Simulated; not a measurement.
# [NO2]− (nitrite) at 6 levels

Aim: a comparison of 6 runs (HF/STO-3G, CAM-B3LYP/STO-3G, HSE06/STO-3G, SVWN5/STO-3G, wB97M-V/STO-3G, wB97X/STO-3G) of [NO2]− (nitrite). 

Program for the calculation: unnamed code.

13 further runs of the same task are left out: 11 that didn't finish, 2 set aside as unsound or not needed.

### Step 1. The molecule

[NO2]− has 3 atoms, charge -1, and is taken as a singlet. SMILES: `O=N[O-]`. The O3–N2 distance was set to 1.868 Å, away from the relaxed value.

Bond lengths: O1–N2 1.245 Å. A long bond or contact: N2–O3 1.868 Å.

### Step 2. The energy at HF/STO-3G (run 1)

in.yaml

```yaml
crystal:
  periodic: [false, false, false]
  atoms:
    - {symbol: O, position_ang: [0.810008, 1.243579, 0.583419]}
    - {symbol: N, position_ang: [0.812918, 0.005529, 0.447789]}
    - {symbol: O, position_ang: [-0.648590, -0.747260, -0.439610]}
basis:
  gaussian: {orbitals: STO-3G}
total_charge: -1
hamiltonian: {xc: hf}
accuracy: high
```

Launch:

```bash
$ dft run in.yaml --threads 1 --pin off --max-ram 3480MiB --events-out events.jsonl --progress --plain --runs-dir runs
```

Standard output:

```text
Warning: RAYON_NUM_THREADS=1 ignored (pool sized by the plan → 1); use --threads N
Functional definition: HF
  name "HF"
  exchange = exact_x
  correlation = 0
250 factors; integrals over basis functions are off by at most 4.0e-8 eV
mean field evaluation 1: about -5453.9043 eV, gradient 4.3e1 eV
mean field evaluation 2: about -5453.9949 eV, gradient 4.3e1 eV
mean field evaluation 4: about -5464.7039 eV, gradient 3.2e1 eV
mean field evaluation 8: about -5470.6300 eV, gradient 3.9e0 eV
mean field evaluation 16: about -5470.8130 eV, gradient 3.5e-6 eV
mean field evaluation 32: about -5468.5234 eV, gradient 2.2e0 eV
mean field evaluation 64: about -5442.2160 eV, gradient 3.7e1 eV
mean field -5470.81295991 eV, -201.0486680263 hartree, gradient 2.5e-8 eV, S^2 0.000000; 0 other end points of the search recorded, 0 dependent functions left out
reference -5470.81295991 eV, -201.0486680263 hartree; 12, 12 occupied and 3, 3 virtual orbitals, 250 factors
Total energy: -5470.81295991 eV, -201.0486680263 hartree
```

Run time: 0.1 s. Hardware: 1 thread of Arm Neoverse V1, shared host.

### Step 3. The energy at CAM-B3LYP/STO-3G (run 2)

job.yaml

```yaml
crystal:
  periodic: [false, false, false]
  atoms:
    - {symbol: O, position_ang: [0.810008, 1.243579, 0.583419]}
    - {symbol: "N", position_ang: [0.812918, 0.005529, 0.447789]}
    - {symbol: O, position_ang: [-0.648590, -0.747260, -0.439610]}
basis:
  gaussian: {orbitals: STO-3G}
total_charge: -1
hamiltonian: {xc: {name: CAM-B3LYP}}
accuracy: high
```

Launch:

```bash
$ dft run job.yaml --threads 1 --pin off --max-ram 3480MiB --events-out events.jsonl --progress --plain --runs-dir runs
```

Standard output:

```text
Warning: RAYON_NUM_THREADS=1 ignored (pool sized by the plan → 1); use --threads N
Functional definition: CAM-B3LYP
  name "CAM-B3LYP"
  parameter alpha = 0.19
  parameter beta = 0.46
  parameter omega = 0.33/bohr
  parameter ac = 0.81
  exchange = (1 - alpha - beta)*b88_x + beta*b88_x_sr(omega) + alpha*exact_x + beta*exact_x_lr(omega)
  correlation = (1 - ac)*vwn5_c + ac*lyp_c
250 factors; integrals over basis functions are off by at most 4.0e-8 eV
130 factors; integrals over basis functions are off by at most 7.6e-10 eV
mean field evaluation 1: about -5480.0763 eV, gradient 4.8e1 eV
mean field evaluation 2: about -5245.4492 eV, gradient 1.2e2 eV
mean field evaluation 4: about -5473.3012 eV, gradient 5.1e1 eV
mean field evaluation 8: about -5495.1414 eV, gradient 2.8e-1 eV
mean field -5495.14241032 eV, -201.9427588379 hartree, gradient 5.1e-8 eV, S^2 0.000000; 0 other end points of the search recorded, 0 dependent functions left out
reference -5495.14241855 eV, -201.9427591405 hartree; 12, 12 occupied and 3, 3 virtual orbitals, 250 factors
Total energy: -5495.14241855 eV, -201.9427591405 hartree
```

It took 1.2 s on 1 thread of Arm Neoverse V1, shared host.

Runs 3 to 5 aren't shown in full; the table further down has their settings and results.

### Step 4. A single-point energy at wB97X/STO-3G (run 6)

input.yaml

```yaml
crystal:
  periodic: [false, false, false]
  atoms:
    - {symbol: O, position_ang: [0.810008, 1.243579, 0.583419]}
    - {symbol: "N", position_ang: [0.812918, 0.005529, 0.447789]}
    - {symbol: O, position_ang: [-0.648590, -0.747260, -0.439610]}
basis:
  gaussian:
    orbitals: STO-3G
total_charge: -1
hamiltonian:
  xc: {name: wB97X}
accuracy: high
```

Launch:

```bash
$ dft run input.yaml --threads 1 --pin off --max-ram 3480MiB --events-out events.jsonl --progress --plain --runs-dir runs
```

Standard output:

```text
Warning: RAYON_NUM_THREADS=1 ignored (pool sized by the plan → 1); use --threads N
Functional definition: wB97X
  name "wB97X"
  parameter omega = 0.3/bohr
  parameter cx = 0.157706
  parameter cx1 = 0.726479
  parameter cx2 = 1.04760
  parameter cx3 = -5.70635
  parameter cx4 = 13.2794
  parameter css1 = -4.33879
  parameter css2 = 18.2308
  parameter css3 = -31.7430
  parameter css4 = 17.2901
  parameter cos1 = 2.37031
  parameter cos2 = -11.3995
  parameter cos3 = 6.58405
  parameter cos4 = -3.78132
  exchange = spin_sum(e_x_unif_sr(omega)*poly(b97_u_x, 1 - cx, cx1, cx2, cx3, cx4)) + cx*exact_x_sr(omega)
      + exact_x_lr(omega)
  correlation = spin_sum(e_c_pw_same_spin*poly(b97_u_same, 1, css1, css2, css3, css4))
      + integral(e_c_pw_opposite_spin*poly(b97_u_opposite, 1, cos1, cos2, cos3, cos4))
250 factors; integrals over basis functions are off by at most 4.0e-8 eV
120 factors; integrals over basis functions are off by at most 4.8e-10 eV
mean field evaluation 1: about -5481.7498 eV, gradient 4.7e1 eV
mean field evaluation 2: about -5257.9714 eV, gradient 1.4e2 eV
mean field evaluation 4: about -5487.8190 eV, gradient 4.2e1 eV
mean field evaluation 8: about -5488.1789 eV, gradient 4.2e1 eV
mean field evaluation 16: about -5496.9002 eV, gradient 1.6e-8 eV
mean field -5496.90019887 eV, -202.0073563756 hartree, gradient 4.2e-8 eV, S^2 0.000000; 0 other end points of the search recorded, 0 dependent functions left out
reference -5496.90019825 eV, -202.0073563529 hartree; 12, 12 occupied and 3, 3 virtual orbitals, 250 factors
Total energy: -5496.90019825 eV, -202.0073563529 hartree
```

Wall time 3.6 s (1 thread of Arm Neoverse V1, shared host); peak memory 0.18 GiB.

### Step 5. All runs side by side

```csv
run,level,energy (Eh),wall time
1,HF/STO-3G,-201.048668,0.1 s
2,CAM-B3LYP/STO-3G,-201.942759,1.2 s
3,HSE06/STO-3G,-201.853400,1 s
4,SVWN5/STO-3G,-200.551030,1 s
5,wB97M-V/STO-3G,-202.040282,11 s
6,wB97X/STO-3G,-202.007356,3.6 s
```

### Step 6. Summary of results

| quantity | value |
| --- | --- |
| run 6: total energy | -202.00736 Eh |

**Reading.** Totals of different functionals can't be ranked against each other. In runs 1, 2, 3, 4, 5, 6 the basis is minimal, so the values are rough. All runs together took 18 s, the longest 11 s.
